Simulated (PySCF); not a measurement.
- coordinates at the GFN2-xTB level
- PBE0/pcSseg-1 with gauge-including orbitals
- code: PySCF
- a single conformation, gas phase, rapidly exchanging positions averaged, no relativistic terms

Chemical shifts δ = σref − σ; $^{1}$H (σ = 31.72 ppm) and $^{13}$C (σ = 186.93 ppm) against TMS, all at this level. Shifts are as computed. Against solution values, carbons near 30 ppm lie about +3 ppm off and those near 130 ppm about +5 ppm; carbons on Cl a further +6 ppm. Of 1211 compounds with measured shifts, 218 miss one by over three times the rms of a fit or turn the order of signals round; such compounds aren't used in these exercises. Carbons bonded to Cl come out too deshielded.

(1) Order these molecules by the shift of their most shielded carbon-bound hydrogen, lowest δ first.
A. CC(C)/C(Cl)=C/C(=O)F
B. Fc1cccnc1
C. Fc1ccccn1
D. c1cnoc1

(2) How many $^{13}$C and $^{1}$H signals does each give (equivalence by symmetry and fast rotation, but not about amide C–N or C=N bonds)? `Fc1ccccn1`, `c1cnoc1`, `Fc1cccnc1`, `CC(C)/C(Cl)=C/C(=O)F`

Answers

(1) A (1.25 ppm, hydrogen on a methyl carbon), D (6.55 ppm, hydrogen on an aromatic CH), C (7.04 ppm, hydrogen on an aromatic CH), B (7.45 ppm, hydrogen on an aromatic CH).

(2) Fc1ccccn1: 5 C, 4 H; c1cnoc1: 3 C, 3 H; Fc1cccnc1: 5 C, 4 H; CC(C)/C(Cl)=C/C(=O)F: 5 C, 3 H.

Cost: 4 timed runs behind this (PBE0/pcSseg-1 NMR shielding; inputs of 8 to 17 atoms) took 5.8 to 60 s of wall time each, on one thread of Arm Neoverse N1 (where recorded). Some hosts were shared, so the times are rough.
